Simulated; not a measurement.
**What a trial cell of TeSe2 relaxes into**

Computed with an electronic-structure code, DFT r2SCAN, scalar-relativistic, plane waves, PAW. Cutoff 500 eV, Γ-centred k mesh, Gaussian smearing, no spin polarisation in the final step.

A relaxed cell is given with its space group left out.

```
CELL_PARAMETERS angstrom
-2.04321 2.04321 4.93144
2.04321 -2.04321 4.93144
2.04321 2.04321 -4.93144
ATOMIC_POSITIONS crystal
Te 0.00000 0.00000 0.00000
Se 0.61887 0.61887 0.00000
Se 0.38113 0.38113 0.00000
```

Formation energies are uncorrected and refer to the elements' standard structures at the same level.

(1) What space group does it have?

(2) How far does it lie from the elements in energy?

(3) Is it a metal?

Results:

(1) I4/mmm (No. 139). Conventional cell: a = 4.086 Å, c = 9.863 Å. Around Te lie 8 Se at 3.12 Å, 2 Se at 3.76 Å and 4 Te at 4.09 Å; Se has 1 Se at 2.34 Å.

(2) 0.44 eV/atom.

(3) Yes, bands cross the Fermi level on the 16×16×16 mesh.

The final run used a 16×16×16 mesh on its 3-atom cell and 0.10 eV smearing. For metals, differences of a few meV/atom aren't resolved. Weakly bound directions are ill-defined at this level, which has no dispersion term. Spin–orbit coupling is left out. The cell came from a trial start, so TeSe2 may not exist in this structure.

Cost: 3 runs of about 8 core-minutes in all, on Arm Neoverse V2 (shared hosts).